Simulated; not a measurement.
We consider PbCl₂ (Pnma, No. 62), described by LDA (plane waves, PAW).

Settings: plane-wave cutoff 520 eV, 8×6×4 k mesh (along the axes of the cell as run), Fermi–Dirac smearing 0.01 eV, scalar-relativistic PAW data made under PBE.

Equation-of-state points:

```csv
V (Å³/atom),E − E_lowest (meV/atom),P (GPa)
23.255,4.97,1.739
23.740,1.17,0.797
24.224,0.00,0.001
24.708,1.05,-0.678
25.193,3.98,-1.237
```

Question: Estimate the bulk modulus from the pressures at 23.740 and 24.708 Å³/atom, and compare it with a fit to all energies.

Answer: B = −V dP/dV. Between V = 23.740 and 24.708 Å³/atom, dP/dV = (-0.678 − (0.797))/(24.708 − 23.740) = -1.52 GPa per Å³/atom; at the midpoint 24.224 Å³/atom this gives B ≈ 36.9 GPa. The third-order Birch–Murnaghan fit gives V0 = 24.223 Å³/atom, B0 = 36.7 GPa, B′ = 7.5, which lies within 1 % of that estimate.

Shape and atoms are relaxed at each volume.

Note: the volume lies 7 % below that of the published cell; the bulk modulus comes from volumes at which shape and atoms were relaxed.

Spin–orbit coupling is not included; it can shift volumes and moduli of such heavy elements.

The computed numbers hold no vibrational or temperature effects.
